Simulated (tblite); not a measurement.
Question: What does the GFN2-xTB structure of `CCC[S+]SC` [radical] look like in three dimensions? (Charge +1 and doublet state.)

Answer: 
```
atom  x, y, z in Å
C1    -2.2187    0.4453   -0.0279
C2    -1.4006   -0.7509   -0.4882
C3    -0.5866   -1.3603    0.6465
S4     0.6365   -0.2064    1.3399
S5     1.8786    0.0357   -0.2334
C6     3.0811    1.1956    0.4413
H7    -2.9084    0.1623    0.7635
H8    -1.5772    1.2422    0.3466
H9    -2.8039    0.8350   -0.8554
H10   -0.7353   -0.4674   -1.3077
H11   -2.0702   -1.5281   -0.8616
H12   -0.0534   -2.2553    0.3269
H13   -1.2261   -1.6046    1.4959
H14    2.6043    2.1503    0.6482
H15    3.8430    1.3248   -0.3235
H16    3.5293    0.7910    1.3448
```

Orientation and origin are arbitrary. Atoms count from 1 in this order. Of the pairs four or more bonds apart, S4···H8 is among the closest relative to their van der Waals radii: 2.83 Å, 94 % of the sum of Bondi's values.

Bonds between heavy atoms (Å): C1–C2 1.521, C2–C3 1.524, C3–S4 1.819, S4–S5 2.019, S5–C6 1.802.

Structure optimised with GFN2-xTB, isolated species. This method treats the open shell by occupation alone, without spin polarisation.

Point group: C1 (no symmetry element, even within 0.4 Å). Its GFN2-xTB frequencies are all real (lowest 45 cm⁻¹). Torsions: C1–C2–C3–S4 -62°, C2–C3–S4–S5 -66°, C3–S4–S5–C6 179°.

One conformer stands for the species.

All values are computed, not measured.

Wall times with 16 atoms in the input: GFN2-xTB harmonic vibrations run, 0.39 s; GFN2-xTB geometry optimisation, 0.67 s. They ran on one thread of Intel Xeon 6975P-C. This isn't a like-for-like benchmark. The hosts were shared, so the times are rough.
